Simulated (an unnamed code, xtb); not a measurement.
Molecule: CHO (charge 0, doublet). SMILES: [CH]=O

Atoms: C1, O2, H3. Bonds: C1-O2, C1-H3.

Optimised bond lengths (Å) and angles (degrees) at several levels: GFN2-xTB with xtb; PBE0/def2-TZVP with the unnamed code; wB97X-V/def2-TZVP with the unnamed code.

| coordinate | GFN2-xTB | PBE0/def2-TZVP | wB97X-V/def2-TZVP |
|---|---|---|---|
| C1-O2 | 1.180 | 1.169 | 1.172 |
| C1-H3 | 1.099 | 1.125 | 1.125 |
| O2-C1-H3 | 127.3 | 124.8 | 124.3 |
